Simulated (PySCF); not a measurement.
Lewis adducts of Al(H)3. Isolated molecules, 0 K electronic values unless said otherwise. One relaxed conformer stands for each flexible species; it need not be the lowest. Strings in code marks are SMILES.

The numbers are results of B3LYP-D3(BJ)/def2-TZVP // B3LYP-D3(BJ)/def2-SVP in PySCF, not measurements. All candidates: neutral, multiplicity 1. B3LYP has the VWN-RPA correlation part, as in Gaussian. Delta-SCF ions had no search for a lower state. Excitations are Tamm–Dancoff values on a coarser integration grid. The basis has no diffuse functions, so Rydberg states are missing or too high.

```
Item                                      Value
--------------------------------------  -------
dipole moment                            1.19 D
vertical ionisation energy (Delta-SCF)  9.95 eV
S1 excitation (TDA)                     7.13 eV
```

**Question.** Name which member has these values.
A) `COC`
B) `c1ccncc1`
C) [Al(H)3(CO)]
D) [Al(H)3(NH3)]

**Answer.** A, `COC`. The others give [Al(H)3(CO)]: 1.95 D, 10.68 eV, 4.55 eV; [Al(H)3(NH3)]: 5.46 D, 9.89 eV, 5.62 eV; `c1ccncc1`: 2.22 D, 9.50 eV, 4.81 eV
